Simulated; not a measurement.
## Rock-salt MgSe

All values below come from PBEsol (PAW).

Settings: plane-wave cutoff 500 eV, 10×10×10 k mesh, gaussian smearing 0.02 eV, scalar-relativistic PAW data made under PBE.

Cell (relaxed at this level):

```
MgSe
1.0
    0.00000     2.72523     2.72523
    2.72523     0.00000     2.72523
    2.72523     2.72523     0.00000
Mg Se
1 1
Direct
  0.00000   0.00000   0.00000
  0.50000   0.50000   0.50000
```

```json
{
  "band_gap": "1.78 eV (on the SCF k mesh)"
}
```

Spin–orbit coupling is not included.

The computed numbers hold no vibrational or temperature effects.

Computing time: roughly 9 core-seconds.
